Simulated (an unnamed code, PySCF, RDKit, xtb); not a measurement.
**C2F3O+: a search for the lowest isomer**

Given the formula C2F3O+ (charge +1) and nothing else, which arrangement of the atoms is the most stable in the gas at 298.15 K, and what are its properties?

The funnel: GFN2-xTB relaxations, single points with a density functional, relaxations at B3LYP-D3(BJ)/def2-SVP, harmonic vibrations, and a last energy at a higher level. All values are calculated.

8 further runs of the same task are left out: 8 set aside as unsound or not needed.

## 1. Candidates

All bonding patterns within simple valence rules are listed by program: one Lewis structure each, at most two rings and one unusual centre or charged pair. O–O, O–halogen and N–halogen bonds and N–N–N chains are not drawn. That gives 3 candidates.

| label | SMILES | spin |
| --- | --- | --- |
| c123 | O=C(F)[C+](F)F | singlet |
| c354 | O=[C+]C(F)(F)F | singlet |
| c439 | F[C+]1OC1(F)F | singlet |

Candidates are built by distance geometry, with a force field where one applies, in up to four conformers (letters a to d). 10 starts with atoms placed at random are added, to find patterns that the rules miss.

**Question.** With final energies at CCSD(T)/def2-SVP + MP2/def2-TZVPP - MP2/def2-SVP, which structure will this search put lowest in free energy, and by what margin?

| quantity | value |
| --- | --- |
| lowest structure found | O=[C+]C(F)(F)F, singlet, C3v |
| next finalist | O=C(F)[C+](F)F, singlet, 20.1 kcal/mol higher in G |
| share at equilibrium, among the finalists | 100.0 % |
| harmonic wavenumbers, lowest and highest (B3LYP-D3(BJ)/def2-SVP) | 157 and 2407 cm⁻¹ |
| rotational constants, same geometry | 0.1894, 0.0905 cm⁻¹ |
| HOMO energy (PBE0/def2-TZVPD) | -19.33 eV |
| LUMO energy (PBE0/def2-TZVPD) | -9.34 eV |
| HOMO–LUMO gap (PBE0/def2-TZVPD) | 9.99 eV |
| lowest excitation (TD-CAM-B3LYP/def2-SVPD) | 8.98 eV (f = 0.009) |
| lowest triplet excitation, same level, Tamm-Dancoff | 7.63 eV |
| vertical ionisation energy | 22.17 eV |
| vertical recombination energy (electron added) | 6.59 eV |

`O=[C+]C(F)(F)F` comes out lowest. Among the finalists first place is clear (20.1 kcal/mol); structures outside the list aren't covered. GFN2-xTB, HF/STO-3G, r2SCAN-D4/def2-SVP, B3LYP-D3(BJ)/def2-SVP, HF/def2-SVP and MP2/def2-SVP already put its bonding pattern lowest among the structures in one piece. The search is not exhaustive (a finite list of starts, one conformer a finalist), so a lower isomer can't be ruled out. Patterns outside the rules of the enumeration were met only by chance.

Hardware: 50 of the runs behind this (inputs of 6 atoms; 2 unconverged or failed), on one thread of Intel Xeon at 2.5 GHz (Skylake/Cascade Lake). One program was a development build of the unnamed code.
